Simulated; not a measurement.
Job for the program: FCI/cc-pVDZ on OH, 2S+1 = 2, a point of a bond scan (R = 1.074 Å).

Input:
```yaml
crystal:
  periodic: [false, false, false]
  atoms:
    - {symbol: O, position_ang: [-0.00000000, -0.00000000, -0.10853160]}
    - {symbol: H, position_ang: [0.00000000, 0.00000000, 0.96593126]}
basis:
  gaussian:
    orbitals: cc-pVDZ
magnetization: {spin_polarized: false, initial_magnetization: 1}
correlation: {method: fci, electrons: outside_noble_gas}
```

Program output:

```
WARN dft: RAYON_NUM_THREADS=1 ignored (pool sized by the plan → 1); use --threads N
Functional definition: HF
integrals: 0.00 GiB planned
276 factors; integrals over basis functions are off by at most 1.3e-7 eV
mean field: 0.04 GiB planned
mean field evaluation 1: about -2050.7480 eV, gradient 1.3e1 eV
mean field evaluation 2: about -2050.7481 eV, gradient 1.3e1 eV
mean field evaluation 4: about -2051.1639 eV, gradient 1.3e0 eV
mean field evaluation 8: about -2051.1693 eV, gradient 2.8e-4 eV
mean field evaluation 16: about -2051.1693 eV, gradient 1.0e-6 eV
mean field -2051.16934266 eV, -75.3790830103 hartree, gradient 5.4e-7 eV, S^2 0.750000; 2 other end points of the search recorded, 0 dependent functions left out
1 core orbitals not correlated
reference -2051.16934266 eV, -75.3790830103 hartree; 4, 3 occupied and 14, 15 virtual orbitals, 276 factors
configuration interaction: 0.39 GiB planned
state -2055.91536689 eV, -75.5534961837 hartree
Total energy: -2055.91536689 eV, -75.5534961837 hartree
```

Self-consistency was reached.

Cost: around 1.7 core-seconds (rough).
